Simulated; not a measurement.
Relaxation of [BF3]+ (intended: bonds B1–F2, B1–F3, B1–F4; all coordinates scaled by 0.88). Method: PBE/def2-TZVP, unrestricted as run.

Input:
```yaml
crystal:
  periodic: [false, false, false]
  atoms:
    - { symbol: B, position_ang: [0.0, 0.0, 0.0] }
    - { symbol: F, position_ang: [-0.9697, -0.607, -0.0026] }
    - { symbol: F, position_ang: [0.0115, 1.0614, -0.4266] }
    - { symbol: F, position_ang: [0.9581, -0.4544, 0.4293] }
basis:
  gaussian: { orbitals: def2-TZVP }
hamiltonian:
  xc: pbe
total_charge: 1
magnetization:
  spin_polarized: true
  initial_magnetization: 1
relax:
  f_tol: 0.004
  max_steps: 150
  escape_saddle: false
```

Output:

```
[...]
integrals: 0.03 GiB planned
637 factors; their error is unknown
mean field: 0.38 GiB planned
mean field evaluation 1: about -8801.7105 eV, gradient 5.6e1 eV
mean field evaluation 2: about -8798.2327 eV, gradient 6.7e1 eV
mean field evaluation 4: about -8808.9646 eV, gradient 9.1e-1 eV
mean field evaluation 8: about -8808.9600 eV, gradient 6.3e-2 eV
mean field evaluation 16: about -8806.1818 eV, gradient 1.7e1 eV
mean field -8808.95997293 eV, -323.7233080775 hartree, gradient 4.5e-5 eV, S^2 0.751578; 2 other end points of the search recorded, 0 dependent functions left out
the calculation of the forces begins
reference -8808.95999392 eV, -323.7233088489 hartree; 16, 15 occupied and 108, 109 virtual orbitals, 637 factors
relax step   1: F+E_penalty+E_count = -8808.95997293 eV  Δ(F+E_penalty+E_count) = +0.000e0 eV  max|allowed force component| = 1.484e1 eV/Å  Δτ_max = 0.0000 Å  (69 SCF iters, accepted)
these checks for a lower state are left out or cut short: starts, cluster_reference, orbital_swaps, neighbouring_geometries, increment
integrals: 0.03 GiB planned
637 factors; their error is unknown
mean field: 0.37 GiB planned
mean field evaluation 32: about -8812.1234 eV, gradient 8.7e-4 eV
mean field -8812.12339071 eV, -323.8395615369 hartree, gradient 1.8e-5 eV, S^2 0.751836; 0 other end points of the search recorded, 0 dependent functions left out
the calculation of the forces begins
reference -8812.12341137 eV, -323.8395622961 hartree; 16, 15 occupied and 108, 109 virtual orbitals, 637 factors
relax step   2: F+E_penalty+E_count = -8812.12339071 eV  Δ(F+E_penalty+E_count) = -3.163e0 eV  max|allowed force component| = 4.034e0 eV/Å  Δτ_max = 0.1105 Å  (35 SCF iters, accepted)
these checks for a lower state are left out or cut short: starts, cluster_reference, orbital_swaps, neighbouring_geometries, increment
integrals: 0.03 GiB planned
637 factors; their error is unknown
mean field: 0.37 GiB planned
mean field -8812.52220480 eV, -323.8542176842 hartree, gradient 8.6e-6 eV, S^2 0.751969; 0 other end points of the search recorded, 0 dependent functions left out
the calculation of the forces begins
reference -8812.52222562 eV, -323.8542184493 hartree; 16, 15 occupied and 108, 109 virtual orbitals, 637 factors
relax step   3: F+E_penalty+E_count = -8812.52220480 eV  Δ(F+E_penalty+E_count) = -3.988e-1 eV  max|allowed force component| = 1.044e0 eV/Å  Δτ_max = 0.0501 Å  (33 SCF iters, accepted)
these checks for a lower state are left out or cut short: starts, cluster_reference, orbital_swaps, neighbouring_geometries, increment
integrals: 0.03 GiB planned
637 factors; their error is unknown
mean field: 0.37 GiB planned
mean field -8812.55779237 eV, -323.8555255033 hartree, gradient 1.8e-5 eV, S^2 0.752038; 0 other end points of the search recorded, 0 dependent functions left out
the calculation of the forces begins
reference -8812.55781336 eV, -323.8555262746 hartree; 16, 15 occupied and 108, 109 virtual orbitals, 637 factors
relax step   4: F+E_penalty+E_count = -8812.55779237 eV  Δ(F+E_penalty+E_count) = -3.559e-2 eV  max|allowed force component| = 1.092e-1 eV/Å  Δτ_max = 0.0243 Å  (32 SCF iters, accepted)
these checks for a lower state are left out or cut short: starts, cluster_reference, orbital_swaps, neighbouring_geometries, increment
integrals: 0.03 GiB planned
637 factors; their error is unknown
mean field: 0.37 GiB planned
mean field -8812.55822995 eV, -323.8555415842 hartree, gradient 2.7e-5 eV, S^2 0.752031; 0 other end points of the search recorded, 0 dependent functions left out
the calculation of the forces begins
reference -8812.55825092 eV, -323.8555423548 hartree; 16, 15 occupied and 108, 109 virtual orbitals, 637 factors
relax step   5: F+E_penalty+E_count = -8812.55822995 eV  Δ(F+E_penalty+E_count) = -4.376e-4 eV  max|allowed force component| = 5.212e-4 eV/Å  Δτ_max = 0.0025 Å  (31 SCF iters, accepted)
integrals: 0.03 GiB planned
637 factors; their error is unknown
mean field: 0.37 GiB planned
mean field evaluation 64: about -8812.5640 eV, gradient 1.6e-2 eV
mean field evaluation 96: about -8812.3902 eV, gradient 4.4e0 eV
mean field -8812.55822995 eV, -323.8555415842 hartree, gradient 2.9e-5 eV, S^2 0.752031; 6 other end points of the search recorded, 0 dependent functions left out
the calculation of the forces begins
reference -8812.55825092 eV, -323.8555423548 hartree; 16, 15 occupied and 108, 109 virtual orbitals, 637 factors
Total energy: -8812.55825092 eV, -323.8555423548 hartree
Atom 0 at    -0.000015    -0.000001     0.000021 Å, force    -0.000351    -0.000130     0.000060 eV/Å
Atom 1 at    -1.124351    -0.703824    -0.003022 Å, force    -0.000252    -0.000192    -0.000020 eV/Å
Atom 2 at     0.013354     1.230695    -0.494653 Å, force     0.000082     0.000519    -0.000221 eV/Å
Atom 3 at     1.110911    -0.526870     0.497755 Å, force     0.000521    -0.000197     0.000181 eV/Å
Dipole moment:     0.000002    -0.000003    -0.000007 e Å
```

Vibrations at the relaxed geometry, end of the output:

```
these checks for a lower state are left out or cut short: stability, starts, cluster_reference, orbital_swaps, neighbouring_geometries, increment
integrals: 0.03 GiB planned
637 factors; their error is unknown
mean field: 0.37 GiB planned
mean field -8812.55821044 eV, -323.8555408670 hartree, gradient 1.6e-6 eV, S^2 0.752030; 0 other end points of the search recorded, 0 dependent functions left out
the calculation of the forces begins
reference -8812.55823140 eV, -323.8555416376 hartree; 16, 15 occupied and 108, 109 virtual orbitals, 637 factors
Total energy: -8812.55825092 eV, -323.8555423548 hartree
Atom 0 at    -0.000015    -0.000001     0.000021 Å, force    -0.000360    -0.000136     0.000061 eV/Å
Atom 1 at    -1.124351    -0.703824    -0.003022 Å, force    -0.000247    -0.000188    -0.000020 eV/Å
Atom 2 at     0.013354     1.230695    -0.494653 Å, force     0.000083     0.000521    -0.000222 eV/Å
Atom 3 at     1.110911    -0.526870     0.497755 Å, force     0.000524    -0.000197     0.000181 eV/Å
Dipole moment:     0.000003    -0.000002    -0.000007 e Å
Vibrations: 263.05 263.12 543.19 829.44 1146.60 1146.67 cm⁻¹, zero-point energy 0.259875 eV
```

Outcome: the intended bonds are there; minimum. <S²> = 0.75. Bonds are judged by distance (1.2 times the sum of covalent radii, 1.32 for bridging hydrogen, 1.5 where pieces are held stiffly; atoms across a flat four-ring of two O, N, S or halogen bridges, and doubly bridged s-block atoms, are not joined).
